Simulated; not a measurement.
C4H5ClO (`CC(=C=O)CCl`), relaxed with RKS PBE0-D4/def2-TZVP from a PBE-D4/def2-SVP geometry. The force threshold is 0.005 eV/Å; the program also tests the step.

Charge 0, multiplicity 1.

Start:

```xyz
11

C    -0.729   -1.176    0.111
C     0.067    0.090    0.345
C     0.713    0.296    1.493
O     1.252    0.494    2.520
C     0.242    1.073   -0.764
Cl    1.275    0.412   -2.138
H    -0.760   -1.828    1.003
H    -0.276   -1.752   -0.724
H    -1.775   -0.932   -0.171
H    -0.731    1.310   -1.237
H     0.722    2.013   -0.438
```

```csv
step,energy (eV),largest force (eV/Å),largest move (Å)
1,-18789.9216,1.475,0.000
2,-18789.9864,0.202,0.039
3,-18789.9911,0.105,0.011
4,-18789.9916,0.059,0.006
5,-18789.9917,0.023,0.002
6,-18789.9918,0.015,0.002
7,-18789.9918,0.003,0.003
```

End:

```xyz
11

C    -0.724   -1.174    0.111
C     0.079    0.077    0.330
C     0.698    0.292    1.468
O     1.227    0.492    2.478
C     0.244    1.067   -0.761
Cl    1.268    0.440   -2.117
H    -0.752   -1.800    1.002
H    -0.291   -1.761   -0.704
H    -1.754   -0.925   -0.160
H    -0.715    1.303   -1.222
H     0.718    1.987   -0.425
```

Run time 31 s (4 threads of an Arm Neoverse V1 on a shared host); peak host memory 0.62 GiB.
